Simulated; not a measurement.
**Smallest direct gap on the k points sampled of zinc-blende GaP at several levels of theory**

No measured gap is used here.

LDA+SOC and PBEsol+SOC are at the measured cell (20.24 Å³/atom), the other two levels each at its own relaxed cell (rVV10 21.08, r²SCAN-D4 20.01 Å³/atom).

Question: Put these levels in order of the smallest direct gap on the k points sampled that they give for zinc-blende GaP, smallest first: LDA+SOC, PBEsol+SOC, rVV10, r²SCAN-D4.

Answer: rVV10 (1.33 eV), LDA+SOC (1.58 eV), PBEsol+SOC (1.72 eV), r²SCAN-D4 (2.47 eV)

At these levels the smallest gap is indirect and lower: LDA+SOC 1.41, PBEsol+SOC 1.44, r²SCAN-D4 1.83 eV. Computed values are for a static lattice. Levels without +SOC have no spin–orbit coupling; where heavier elements are present it shifts gaps, mostly down, and can invert bands.  Values are at the measured cell; r²SCAN-D4 at the level's own relaxed cell; rVV10 at the level's own equilibrium cell. Cutoffs differ between the levels. The program's density-functional and Hartree–Fock values are scalar-relativistic unless marked +SOC, with PAW data made under PBE.
